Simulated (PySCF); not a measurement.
# BClH₅N: core binding energies at several levels of theory, part 2 of 3

PySCF 2.14.0. Atoms count from 0. Earlier steps stand in the parts before.

### 6 Core holes by ΔSCF: PBE, X2C

Job settings and geometry (Å):

```
{"job": {"kind": "xps", "xc": "PBE"}, "charge": 0, "multiplicity": 1}
N      0.800520    -0.017994     0.202758
B     -0.739499    -0.137393    -0.300122
Cl    -1.568101     1.313525     0.507285
H      0.840250    -0.043845     1.223925
H      1.379567    -0.774045    -0.167676
H      1.199631     0.875313    -0.093357
H     -1.145620    -1.204375     0.122724
H     -0.701972    -0.040431    -1.513168
```

Level: delta-SCF UKS PBE, pcX-2 on the ionised atom, pcseg-1 elsewhere, spin-free X2C.

Standard output:

```text
ground state, core basis on atom 0 (N), 102 functions
  cycle   1  E = -543.80249124  |g| = 3.67e-01
  cycle   2  E = -543.78859158  |g| = 4.55e-01
  cycle   3  E = -543.84893736  |g| = 5.83e-02
  cycle   4  E = -543.84966018  |g| = 2.73e-02
  cycle   5  E = -543.84981849  |g| = 5.18e-03
  cycle   6  E = -543.84982530  |g| = 9.92e-04
  cycle   7  E = -543.84982563  |g| = 1.83e-04
  E(ground) = -543.84984415 Eh
hole in N 1s of atom 0
  cycle   1  E = -528.20097916  |g| = 1.87e+00
  cycle   2  E = -522.92165473  |g| = 3.20e+00
  cycle   3  E = -528.43975294  |g| = 7.55e-01
  cycle   4  E = -528.78981981  |g| = 3.60e-01
  cycle   5  E = -528.86053808  |g| = 1.21e-01
  cycle   6  E = -528.86811676  |g| = 4.61e-02
  cycle   7  E = -528.86940030  |g| = 8.83e-03
  cycle   8  E = -528.86944134  |g| = 1.12e-03
  cycle   9  E = -528.86944113  |g| = 2.39e-04
  E(ion) = -528.86948622 Eh   <S^2> = 0.7586   hole on atom = 1.000   binding energy = 407.636 eV
ground state, core basis on atom 1 (B), 102 functions
  cycle   1  E = -543.83431178  |g| = 5.93e-02
  cycle   2  E = -543.83416061  |g| = 3.44e-02
  cycle   3  E = -543.83427291  |g| = 2.68e-02
  cycle   4  E = -543.83443980  |g| = 2.83e-03
  cycle   5  E = -543.83444063  |g| = 4.88e-04
  E(ground) = -543.83451984 Eh
hole in B 1s of atom 1
  cycle   1  E = -536.25411001  |g| = 1.18e+00
  cycle   2  E = -535.12648970  |g| = 1.85e+00
  cycle   3  E = -536.59166362  |g| = 3.68e-01
  cycle   4  E = -536.65102167  |g| = 1.87e-01
  cycle   5  E = -536.67268261  |g| = 4.04e-02
  cycle   6  E = -536.67341762  |g| = 1.98e-02
  cycle   7  E = -536.67357745  |g| = 3.26e-03
  cycle   8  E = -536.67358277  |g| = 9.71e-04
  cycle   9  E = -536.67358338  |g| = 1.57e-04
  E(ion) = -536.67364215 Eh   <S^2> = 0.7635   hole on atom = 1.000   binding energy = 194.857 eV
ground state, core basis on atom 2 (Cl), 113 functions
  cycle   1  E = -544.02499926  |g| = 4.14e-01
  cycle   2  E = -544.02511396  |g| = 4.91e-02
  cycle   3  E = -544.02506706  |g| = 3.68e-02
  cycle   4  E = -544.02529658  |g| = 7.92e-03
  cycle   5  E = -544.02531471  |g| = 1.10e-03
  cycle   6  E = -544.02531326  |g| = 2.25e-04
  E(ground) = -544.02522320 Eh
hole in Cl 1s of atom 2
  cycle   1  E = -439.03846088  |g| = 5.56e+00
  cycle   2  E = -439.52824747  |g| = 2.30e+00
  cycle   3  E = -440.09014653  |g| = 7.21e-01
  cycle   4  E = -440.26298100  |g| = 2.30e-01
  cycle   5  E = -440.28384552  |g| = 9.70e-02
  cycle   6  E = -440.28783030  |g| = 1.36e-02
  cycle   7  E = -440.28788731  |g| = 7.40e-03
  cycle   8  E = -440.28791460  |g| = 6.06e-04
  cycle   9  E = -440.28791559  |g| = 8.58e-05
  E(ion) = -440.28782849 Eh   <S^2> = 0.7509   hole on atom = 1.000   binding energy = 2822.838 eV
hole in Cl 2p of atom 2
  cycle   1  E = -536.05707902  |g| = 1.67e+00
  cycle   2  E = -536.09145083  |g| = 1.29e+00
  cycle   3  E = -536.50172851  |g| = 1.52e-01
  cycle   4  E = -536.50993851  |g| = 9.60e-02
  cycle   5  E = -536.51370683  |g| = 3.34e-02
  cycle   6  E = -536.51419561  |g| = 3.25e-03
  cycle   7  E = -536.51420082  |g| = 1.04e-03
  cycle   8  E = -536.51420135  |g| = 2.27e-04
  E(ion) = -536.51409196 Eh   <S^2> = 0.7513   hole on atom = 1.001   binding energy = 204.388 eV
  2p3/2 = 203.725 eV   2p1/2 = 205.385 eV
```

Run time: 6.5 s. Hardware: 1 thread of Arm Neoverse V2, shared host; peak memory 0.43 GiB.

Binding energies by hole, beside the orbital energy of the ground state; the difference holds orbital relaxation and, for a density functional, its self-interaction error:

```
       hole  stands for                       environment  ΔSCF (eV; 2p as the shell's mean)  −ε (eV)   ⟨S²⟩
  N1s on N0          N0  donor nitrogen of a Lewis adduct                             407.64    383.4  0.759
  B1s on B1          B1        boron bonded to Cl, N, 2 H                             194.86    176.9  0.763
Cl1s on Cl2         Cl2              chlorine bonded to B                            2822.84   2746.9  0.751
Cl2p on Cl2         Cl2              chlorine bonded to B                             204.28    188.7  0.751
```

With the spin-orbit splitting: Cl2 2p3/2 203.72, 2p1/2 205.38 eV. The table gives each 2p level as the mean over the whole 2p shell (two parts 2p3/2, one part 2p1/2), which differs a little from the single hole in the log.

### 7 Core-electron binding energies: HF, X2C

Settings changed since step 6:

```diff
@@ -1,2 +1,2 @@
-{"job": {"kind": "xps", "xc": "PBE"}, "charge": 0, "multiplicity": 1}
+{"job": {"kind": "xps", "xc": "HF"}, "charge": 0, "multiplicity": 1}
 N      0.800520    -0.017994     0.202758
```

With the program's defaults for keys left out, this is: delta-SCF UKS HF, pcX-2 on the ionised atom, pcseg-1 elsewhere, spin-free X2C.

Standard output:

```text
ground state, core basis on atom 0 (N), 102 functions
  cycle   1  E = -542.81496859  |g| = 3.82e-01
  cycle   2  E = -542.86282056  |g| = 1.57e-01
  cycle   3  E = -542.86870991  |g| = 4.42e-02
  cycle   4  E = -542.86936136  |g| = 9.07e-03
  cycle   5  E = -542.86939872  |g| = 2.62e-03
  cycle   6  E = -542.86940219  |g| = 6.71e-04
  cycle   7  E = -542.86940247  |g| = 1.99e-04
  E(ground) = -542.86940247 Eh
hole in N 1s of atom 0
  cycle   1  E = -527.19383400  |g| = 1.83e+00
  cycle   2  E = -527.62032322  |g| = 9.54e-01
  cycle   3  E = -527.85628571  |g| = 1.05e-01
  cycle   4  E = -527.86008787  |g| = 2.13e-02
  cycle   5  E = -527.86059289  |g| = 1.22e-02
  cycle   6  E = -527.86083114  |g| = 4.83e-03
  cycle   7  E = -527.86087183  |g| = 1.29e-03
  cycle   8  E = -527.86087430  |g| = 2.75e-04
  E(ion) = -527.86087430 Eh   <S^2> = 0.7763   hole on atom = 1.000   binding energy = 408.403 eV
ground state, core basis on atom 1 (B), 102 functions
  cycle   1  E = -542.85399434  |g| = 2.92e-02
  cycle   2  E = -542.85412012  |g| = 7.62e-03
  cycle   3  E = -542.85413191  |g| = 2.76e-03
  cycle   4  E = -542.85413366  |g| = 3.35e-04
  E(ground) = -542.85413366 Eh
hole in B 1s of atom 1
  cycle   1  E = -535.24970601  |g| = 1.16e+00
  cycle   2  E = -535.53370919  |g| = 5.31e-01
  cycle   3  E = -535.65304166  |g| = 1.10e-01
  cycle   4  E = -535.65953630  |g| = 2.06e-02
  cycle   5  E = -535.66008844  |g| = 1.32e-02
  cycle   6  E = -535.66051644  |g| = 8.14e-03
  cycle   7  E = -535.66074783  |g| = 3.59e-03
  cycle   8  E = -535.66079002  |g| = 1.30e-03
  cycle   9  E = -535.66079455  |g| = 6.39e-04
  cycle  10  E = -535.66079569  |g| = 2.84e-04
  E(ion) = -535.66079569 Eh   <S^2> = 0.7954   hole on atom = 1.000   binding energy = 195.741 eV
ground state, core basis on atom 2 (Cl), 113 functions
  cycle   1  E = -543.04096015  |g| = 1.15e-01
  cycle   2  E = -543.04112600  |g| = 9.78e-03
  cycle   3  E = -543.04113312  |g| = 2.34e-03
  cycle   4  E = -543.04113400  |g| = 5.57e-04
  cycle   5  E = -543.04113417  |g| = 1.80e-04
  E(ground) = -543.04113417 Eh
hole in Cl 1s of atom 2
  cycle   1  E = -437.89552683  |g| = 5.42e+00
  cycle   2  E = -438.99657343  |g| = 1.14e+00
  cycle   3  E = -439.10597500  |g| = 9.91e-02
  cycle   4  E = -439.10763101  |g| = 1.28e-02
  cycle   5  E = -439.10769187  |g| = 3.88e-03
  cycle   6  E = -439.10770131  |g| = 1.42e-03
  cycle   7  E = -439.10770333  |g| = 4.74e-04
  E(ion) = -439.10770333 Eh   <S^2> = 0.7526   hole on atom = 1.000   binding energy = 2828.173 eV
hole in Cl 2p of atom 2
  cycle   1  E = -535.07603215  |g| = 1.63e+00
  cycle   2  E = -535.47725528  |g| = 5.48e-01
  cycle   3  E = -535.52016210  |g| = 2.76e-02
  cycle   4  E = -535.52057038  |g| = 9.37e-03
  cycle   5  E = -535.52064705  |g| = 4.64e-03
  cycle   6  E = -535.52067077  |g| = 1.90e-03
  cycle   7  E = -535.52067631  |g| = 5.91e-04
  cycle   8  E = -535.52067693  |g| = 2.25e-04
  E(ion) = -535.52067693 Eh   <S^2> = 0.7579   hole on atom = 1.001   binding energy = 204.642 eV
  2p3/2 = 204.093 eV   2p1/2 = 205.698 eV
```

Wall time 5.1 s (1 thread of Arm Neoverse V2, shared host); peak memory 0.43 GiB.

Binding energies by hole, beside the orbital energy of the ground state; the difference holds orbital relaxation and, for a density functional, its self-interaction error:

```
       hole  stands for                       environment  ΔSCF (eV; 2p as the shell's mean)  −ε (eV)   ⟨S²⟩
  N1s on N0          N0  donor nitrogen of a Lewis adduct                             408.40    426.6  0.776
  B1s on B1          B1        boron bonded to Cl, N, 2 H                             195.74    206.9  0.795
Cl1s on Cl2         Cl2              chlorine bonded to B                            2828.17   2861.2  0.753
Cl2p on Cl2         Cl2              chlorine bonded to B                             204.63    216.7  0.758
```

With the spin-orbit splitting: Cl2 2p3/2 204.09, 2p1/2 205.70 eV. The table gives each 2p level as the mean over the whole 2p shell (two parts 2p3/2, one part 2p1/2), which differs a little from the single hole in the log.

### 8 Core holes by ΔSCF: SCAN, X2C

Settings changed since step 7:

```diff
@@ -1,2 +1,2 @@
-{"job": {"kind": "xps", "xc": "HF"}, "charge": 0, "multiplicity": 1}
+{"job": {"kind": "xps", "basis": "pcX-1"}, "charge": 0, "multiplicity": 1}
 N      0.800520    -0.017994     0.202758
```

Level: delta-SCF UKS SCAN, pcX-1 on the ionised atom, pcseg-1 elsewhere, spin-free X2C.

Standard output:

```text
ground state, core basis on atom 0 (N), 81 functions
  cycle   1  E = -544.09216134  |g| = 3.19e-01
  cycle   2  E = -544.10143140  |g| = 3.00e-01
  cycle   3  E = -544.12824109  |g| = 3.91e-02
  cycle   4  E = -544.12856654  |g| = 1.89e-02
  cycle   5  E = -544.12864037  |g| = 4.22e-03
  cycle   6  E = -544.12864638  |g| = 7.19e-04
  cycle   7  E = -544.12864769  |g| = 1.69e-04
  E(ground) = -544.13483629 Eh
hole in N 1s of atom 0
  cycle   1  E = -528.44270037  |g| = 1.85e+00
  cycle   2  E = -524.69538107  |g| = 2.85e+00
  cycle   3  E = -528.79468456  |g| = 6.69e-01
  cycle   4  E = -529.07076253  |g| = 2.57e-01
  cycle   5  E = -529.10506783  |g| = 9.79e-02
  cycle   6  E = -529.11040643  |g| = 3.12e-02
  cycle   7  E = -529.11098969  |g| = 5.45e-03
  cycle   8  E = -529.11100710  |g| = 1.28e-03
  cycle   9  E = -529.11100859  |g| = 3.91e-04
  E(ion) = -529.11619894 Eh   <S^2> = 0.7642   hole on atom = 1.000   binding energy = 408.678 eV
ground state, core basis on atom 1 (B), 81 functions
  cycle   1  E = -544.12687843  |g| = 3.90e-02
  cycle   2  E = -544.12657826  |g| = 4.98e-02
  cycle   3  E = -544.12712729  |g| = 5.04e-03
  cycle   4  E = -544.12713287  |g| = 6.60e-04
  cycle   5  E = -544.12713268  |g| = 2.42e-04
  E(ground) = -544.13660439 Eh
hole in B 1s of atom 1
  cycle   1  E = -536.52803046  |g| = 1.17e+00
  cycle   2  E = -535.78510169  |g| = 1.58e+00
  cycle   3  E = -536.86778734  |g| = 3.34e-01
  cycle   4  E = -536.92496784  |g| = 1.27e-01
  cycle   5  E = -536.93503245  |g| = 2.14e-02
  cycle   6  E = -536.93525331  |g| = 1.08e-02
  cycle   7  E = -536.93530725  |g| = 6.33e-03
  cycle   8  E = -536.93533014  |g| = 1.75e-03
  cycle   9  E = -536.93533364  |g| = 8.49e-04
  cycle  10  E = -536.93533459  |g| = 1.51e-04
  E(ion) = -536.94288709 Eh   <S^2> = 0.7732   hole on atom = 1.000   binding energy = 195.751 eV
ground state, core basis on atom 2 (Cl), 93 functions
  cycle   1  E = -544.30860794  |g| = 3.15e-01
  cycle   2  E = -544.30876000  |g| = 3.35e-02
  cycle   3  E = -544.30876681  |g| = 1.77e-02
  cycle   4  E = -544.30879708  |g| = 5.57e-03
  cycle   5  E = -544.30880213  |g| = 9.35e-04
  cycle   6  E = -544.30880224  |g| = 1.54e-04
  E(ground) = -544.30064968 Eh
hole in Cl 1s of atom 2
  cycle   1  E = -439.16661729  |g| = 5.47e+00
  cycle   2  E = -439.88090085  |g| = 2.02e+00
  cycle   3  E = -440.30433047  |g| = 5.17e-01
  cycle   4  E = -440.38949547  |g| = 1.36e-01
  cycle   5  E = -440.39677780  |g| = 5.06e-02
  cycle   6  E = -440.39765023  |g| = 2.03e-02
  cycle   7  E = -440.39780463  |g| = 6.20e-03
  cycle   8  E = -440.39782395  |g| = 1.39e-03
  cycle   9  E = -440.39782467  |g| = 1.86e-04
  E(ion) = -440.39903153 Eh   <S^2> = 0.7521   hole on atom = 1.000   binding energy = 2827.307 eV
hole in Cl 2p of atom 2
  cycle   1  E = -536.30119301  |g| = 1.70e+00
  cycle   2  E = -536.47308866  |g| = 1.10e+00
  cycle   3  E = -536.74499629  |g| = 1.08e-01
  cycle   4  E = -536.74886896  |g| = 5.82e-02
  cycle   5  E = -536.75029351  |g| = 2.06e-02
  cycle   6  E = -536.75047624  |g| = 3.62e-03
  cycle   7  E = -536.75048111  |g| = 1.34e-03
  cycle   8  E = -536.75048216  |g| = 2.71e-04
  E(ion) = -536.75276783 Eh   <S^2> = 0.7515   hole on atom = 1.001   binding energy = 205.388 eV
  2p3/2 = 204.801 eV   2p1/2 = 206.443 eV
```

Wall time 8.2 s (1 thread of Arm Neoverse V2, shared host); peak memory 0.43 GiB.

Binding energies by hole, beside the orbital energy of the ground state; the difference holds orbital relaxation and, for a density functional, its self-interaction error:

```
       hole  stands for                       environment  ΔSCF (eV; 2p as the shell's mean)  −ε (eV)   ⟨S²⟩
  N1s on N0          N0  donor nitrogen of a Lewis adduct                             408.68    388.7  0.764
  B1s on B1          B1        boron bonded to Cl, N, 2 H                             195.75    179.8  0.773
Cl1s on Cl2         Cl2              chlorine bonded to B                            2827.31   2762.1  0.752
Cl2p on Cl2         Cl2              chlorine bonded to B                             205.35    191.9  0.751
```

With the spin-orbit splitting: Cl2 2p3/2 204.80, 2p1/2 206.44 eV. The table gives each 2p level as the mean over the whole 2p shell (two parts 2p3/2, one part 2p1/2), which differs a little from the single hole in the log.

### 9 Core-electron binding energies: SCAN, X2C

Settings changed since step 8:

```diff
@@ -1,2 +1,2 @@
-{"job": {"kind": "xps", "basis": "pcX-1"}, "charge": 0, "multiplicity": 1}
+{"job": {"kind": "xps", "basis": "def2-TZVP"}, "charge": 0, "multiplicity": 1}
 N      0.800520    -0.017994     0.202758
```

Method: delta-SCF UKS SCAN, def2-TZVP on the ionised atom, pcseg-1 elsewhere, spin-free X2C.

Standard output:

```text
ground state, core basis on atom 0 (N), 88 functions
  cycle   1  E = -544.11960064  |g| = 3.31e-01
  cycle   2  E = -544.12651055  |g| = 3.29e-01
  cycle   3  E = -544.15738362  |g| = 4.66e-02
  cycle   4  E = -544.15785152  |g| = 2.02e-02
  cycle   5  E = -544.15794197  |g| = 3.60e-03
  cycle   6  E = -544.15794479  |g| = 7.51e-04
  cycle   7  E = -544.15794520  |g| = 1.73e-04
  E(ground) = -544.16451336 Eh
hole in N 1s of atom 0
  cycle   1  E = -528.47327175  |g| = 1.79e+00
  cycle   2  E = -525.02738562  |g| = 2.72e+00
  cycle   3  E = -528.82749756  |g| = 6.38e-01
  cycle   4  E = -529.07315171  |g| = 2.91e-01
  cycle   5  E = -529.12143483  |g| = 9.48e-02
  cycle   6  E = -529.12607878  |g| = 3.11e-02
  cycle   7  E = -529.12665921  |g| = 6.05e-03
  cycle   8  E = -529.12668028  |g| = 1.35e-03
  cycle   9  E = -529.12668191  |g| = 5.06e-04
  cycle  10  E = -529.12668153  |g| = 1.59e-04
  E(ion) = -529.13185253 Eh   <S^2> = 0.7635   hole on atom = 1.000   binding energy = 409.060 eV
ground state, core basis on atom 1 (B), 88 functions
  cycle   1  E = -544.14200349  |g| = 3.70e-02
  cycle   2  E = -544.14176314  |g| = 4.39e-02
  cycle   3  E = -544.14231342  |g| = 4.79e-03
  cycle   4  E = -544.14231913  |g| = 1.98e-03
  cycle   5  E = -544.14232058  |g| = 3.45e-04
  E(ground) = -544.15160579 Eh
hole in B 1s of atom 1
  cycle   1  E = -536.54161922  |g| = 1.15e+00
  cycle   2  E = -535.83964441  |g| = 1.47e+00
  cycle   3  E = -536.85261822  |g| = 3.74e-01
  cycle   4  E = -536.92985181  |g| = 1.10e-01
  cycle   5  E = -536.93748107  |g| = 2.11e-02
  cycle   6  E = -536.93775600  |g| = 9.54e-03
  cycle   7  E = -536.93780338  |g| = 4.43e-03
  cycle   8  E = -536.93781736  |g| = 1.64e-03
  cycle   9  E = -536.93782122  |g| = 7.49e-04
  cycle  10  E = -536.93782215  |g| = 1.70e-04
  E(ion) = -536.94586450 Eh   <S^2> = 0.7696   hole on atom = 1.000   binding energy = 196.078 eV
ground state, core basis on atom 2 (Cl), 90 functions
  cycle   1  E = -544.15626345  |g| = 4.01e-02
  cycle   2  E = -544.15630320  |g| = 2.32e-02
  cycle   3  E = -544.15638028  |g| = 5.93e-03
  cycle   4  E = -544.15638891  |g| = 9.12e-04
  cycle   5  E = -544.15638855  |g| = 2.01e-04
  E(ground) = -544.14724742 Eh
hole in Cl 1s of atom 2
  cycle   1  E = -439.00306058  |g| = 3.72e+00
  cycle   2  E = -439.59138265  |g| = 1.58e+00
  cycle   3  E = -440.01907706  |g| = 3.84e-01
  cycle   4  E = -440.08391010  |g| = 1.07e-01
  cycle   5  E = -440.08886284  |g| = 4.65e-02
  cycle   6  E = -440.08981809  |g| = 6.48e-03
  cycle   7  E = -440.08982529  |g| = 4.08e-03
  cycle   8  E = -440.08983142  |g| = 6.13e-04
  cycle   9  E = -440.08983366  |g| = 1.54e-04
  E(ion) = -440.09305550 Eh   <S^2> = 0.7518   hole on atom = 1.000   binding energy = 2831.459 eV
hole in Cl 2p of atom 2
  cycle   1  E = -536.13773250  |g| = 1.62e+00
  cycle   2  E = -536.27663312  |g| = 1.02e+00
  cycle   3  E = -536.56889492  |g| = 1.43e-01
  cycle   4  E = -536.57823203  |g| = 6.99e-02
  cycle   5  E = -536.58039358  |g| = 2.17e-02
  cycle   6  E = -536.58061068  |g| = 3.03e-03
  cycle   7  E = -536.58061304  |g| = 1.82e-03
  cycle   8  E = -536.58061558  |g| = 4.14e-04
  E(ion) = -536.58229268 Eh   <S^2> = 0.7513   hole on atom = 1.001   binding energy = 205.853 eV
  2p3/2 = 205.279 eV   2p1/2 = 206.900 eV
```

Run time: 9.7 s. Hardware: 1 thread of Arm Neoverse V2, shared host; peak memory 0.43 GiB.

The holes in one table. −ε is the ground-state orbital energy:

```
       hole  stands for                       environment  ΔSCF (eV; 2p as the shell's mean)  −ε (eV)   ⟨S²⟩
  N1s on N0          N0  donor nitrogen of a Lewis adduct                             409.06    388.6  0.764
  B1s on B1          B1        boron bonded to Cl, N, 2 H                             196.08    179.9  0.770
Cl1s on Cl2         Cl2              chlorine bonded to B                            2831.46   2762.8  0.752
Cl2p on Cl2         Cl2              chlorine bonded to B                             205.82    192.1  0.751
```

With the spin-orbit splitting: Cl2 2p3/2 205.28, 2p1/2 206.90 eV. The table gives each 2p level as the mean over the whole 2p shell (two parts 2p3/2, one part 2p1/2), which differs a little from the single hole in the log.

[end of part 2 of 3]
